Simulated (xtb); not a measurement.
C$_{2}$H$_{7}$N, charge -1, doublet, at the geometry of the source list (a state made from the parent by changing its charge; the spin is typed, not shown lowest); GFN2-xTB in xtb.

Here is a job for xtb.
```
$ xtb mol.xyz --gfn 2 --chrg -1 --uhf 1 --hess --json

# file mol.xyz
10

C      1.04930000     0.47290000    -0.01710000
C     -0.08340000    -0.53590000    -0.15270000
N     -1.36590000     0.14560000    -0.05470000
H      2.01030000    -0.01720000    -0.14770000
H      0.93970000     1.24960000    -0.76830000
H      1.02580000     0.93820000     0.96610000
H      0.04450000    -1.33070000     0.60370000
H     -0.04180000    -1.00560000    -1.13970000
H     -2.12890000    -0.51750000    -0.13890000
H     -1.44980000     0.60060000     0.84920000
```

It wrote (shortened):

```
   ID    Z sym.   atoms
    1    6 C      1, 2
    2    7 N      3
    3    1 H      4-10

           -------------------------------------------------
          |                Calculation Setup                |
           -------------------------------------------------

           -------------------------------------------------
          |                 G F N 2 - x T B                 |
           -------------------------------------------------

          ...................................................
          :                      SETUP                      :
          :.................................................:
          :  # basis functions                  19          :
          :  # atomic orbitals                  19          :
          :  # shells                           13          :
          :  # electrons                        21          :
          :  max. iterations                   250          :
          :  Hamiltonian                  GFN2-xTB          :
          :  restarted?                      false          :
          :  GBSA solvation                  false          :
          :  PC potential                    false          :
          :  electronic temp.          300.0000000     K    :
          :  accuracy                    1.0000000          :
          :  -> integral cutoff          0.2500000E+02      :
          :  -> integral neglect         0.1000000E-07      :
          :  -> SCF convergence          0.1000000E-05 Eh   :
          :  -> wf. convergence          0.1000000E-03 e    :
          :  Broyden damping             0.4000000          :
          :  net charge                         -1          :
          :  unpaired electrons                  1          :
          ...................................................

 iter      E             dE          RMSdq      gap      omega  full diag
   1    -10.6424549 -0.106425E+02  0.405E+00    1.97       0.0  T
   2    -10.7150395 -0.725846E-01  0.201E+00    1.32       1.0  T
   3    -10.7174265 -0.238697E-02  0.100E+00    1.42       1.0  T
   4    -10.7176151 -0.188657E-03  0.251E-01    1.29       1.0  T
   5    -10.7177317 -0.116539E-03  0.632E-02    1.29       1.0  T
   6    -10.7177414 -0.976321E-05  0.316E-02    1.29       1.0  T
   7    -10.7177419 -0.506920E-06  0.350E-03    1.29       9.0  T
   8    -10.7177420 -0.177870E-07  0.159E-03    1.29      19.9  T
   9    -10.7177420 -0.794605E-08  0.290E-04    1.29     109.0  T
[...]
         :: total energy             -10.573123502191 Eh    ::
[...]
   ------------------------------------------------------------------------
   ------------------------------------------------------------------------

   temp. (K)  partition function   enthalpy   heat capacity  entropy
                                   cal/mol     cal/K/mol   cal/K/mol   J/K/mol
 298.15  VIB   1.12                  242.390      3.091      1.044
         ROT  0.179E+05              888.752      2.981     22.443
         INT  0.201E+05             1131.142      6.071     23.487
         TR   0.293E+27             1481.254      4.968     37.326
         TOT                        2612.3962    11.0396    60.8136   254.4441

       T/K    H(0)-H(T)+PV         H(T)/Eh          T*S/Eh         G(T)/Eh
   ------------------------------------------------------------------------
    298.15    0.416312E-02    0.513397E-01    0.288945E-01    0.224452E-01
   ------------------------------------------------------------------------

         :::::::::::::::::::::::::::::::::::::::::::::::::::::
         ::                  THERMODYNAMIC                  ::
         :::::::::::::::::::::::::::::::::::::::::::::::::::::
         :: total free energy         -10.550678299514 Eh   ::
         ::.................................................::
         :: total energy              -10.573123502192 Eh   ::
         :: zero point energy           0.047176586059 Eh   ::
         :: G(RRHO) w/o ZPVE           -0.024731383381 Eh   ::
         :: G(RRHO) contrib.            0.022445202678 Eh   ::
         :::::::::::::::::::::::::::::::::::::::::::::::::::::
imag cut-off (cm-1) :    5.00
 found           12  significant imaginary frequencies
 writing imag mode distorted coords to xtbhess.xyz
 for further optimization.

           -------------------------------------------------
          | TOTAL ENERGY              -10.573123502192 Eh   |
          | TOTAL ENTHALPY            -10.521783797749 Eh   |
          | TOTAL FREE ENERGY         -10.550678299514 Eh   |
          | GRADIENT NORM               0.381519100452 Eh/α |
          | HOMO-LUMO GAP               1.292744379049 eV   |
           -------------------------------------------------
########################################################################
[WARNING] Runtime exception occurred
-1- hessian_numhess: Hessian on incompletely optimized geometry!
########################################################################

normal termination of xtb
```
